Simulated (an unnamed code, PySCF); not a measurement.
System: hydroxy(trisilyl)silane, H$_{10}$Si$_{4}$O (charge 0, singlet). SMILES: O[Si]([SiH3])([SiH3])[SiH3]
Coordinates optimised at B3LYP-D3(BJ)/def2-TZVP (unnamed code):
```
Si
O 1 1.6728
H 2 0.9610 1 117.74
Si 1 2.3436 2 106.47 3 -180.00
H 4 1.4829 1 111.19 2 -60.88
H 4 1.4829 5 109.07 1 -122.98
H 4 1.4846 5 108.72 6 -118.40
Si 1 2.3541 2 111.73 3 -60.50
H 8 1.4838 1 111.54 2 -62.42
H 8 1.4843 9 108.79 1 120.81
H 8 1.4862 9 108.22 10 117.55
Si 1 2.3541 2 111.73 3 60.50
H 12 1.4838 1 111.54 2 62.42
H 12 1.4843 13 108.79 1 -120.81
H 12 1.4862 13 108.22 14 -117.55
```

M06-2X/6-31G* (5d) beside other levels, property by property. Terms: valence correlation only; no spin-orbit coupling; UHF or UKS for open shells; atomisation electronic, to ground-state atoms; dispersion terms only where a functional's name holds one; 6-31G* and kin with 6d, 5d where marked; non-relativistic. CBS(X,Y): correlation extrapolated as X^-3; Hartree-Fock from the larger set. First-principles rows: single points at B3LYP-D3(BJ) geometries (unnamed code), with unscaled harmonic terms from B3LYP/6-31G* (unnamed code) at its own minima, enthalpies of formation by atomisation with measured atoms.

Coupled cluster (unnamed code) is a level with limits of its own, used here on species with T1 under 0.025 (0.045 for open shells) and stable references: CCSD(T)/CBS(cc-pV(T+d)Z,cc-pV(Q+d)Z).

```tsv
property	M06-2X/6-31G* (5d) (PySCF)	HF/3-21G (unnamed code)	B3LYP/6-31G* (unnamed code)	wB97X-V/def2-TZVPD (unnamed code)	to compare with
Si-Si bond dissociation enthalpy at 298 K, to O[Si]([SiH3])[SiH3] + [SiH3] (SiH3) (kcal/mol)	69.3	49.2	65.5	73.4	72.8 coupled cluster
enthalpy of formation at 298 K (kcal/mol)	-16.6	356.6	-6.8	-51.4	-45.8 coupled cluster
atomisation energy (kcal/mol)	1068.4	695.2	1058.6	1103.3	1097.7 coupled cluster
```

As the rows show:
- Si-Si bond dissociation enthalpy at 298 K, to O[Si]([SiH3])[SiH3] + [SiH3] (SiH3): M06-2X/6-31G* (5d) lies 3.5 kcal/mol below coupled cluster.
- enthalpy of formation at 298 K: M06-2X/6-31G* (5d) lies 29.2 kcal/mol above coupled cluster.
- atomisation energy: M06-2X/6-31G* (5d) lies 29.3 kcal/mol below coupled cluster.

The properties are those with a value to compare with, at most eight drawn at random. No case is left out for the size of its miss. Left out are saddle points of the reference geometry, anions that the best level run finds unbound, excited spin states, species near biochemistry, 298 K rows of species without real B3LYP wavenumbers, cases with under five habitual levels, runs that failed or that the program found above a lower state of the same kind, table entries that another table contradicts, and a share of species set aside by lot.
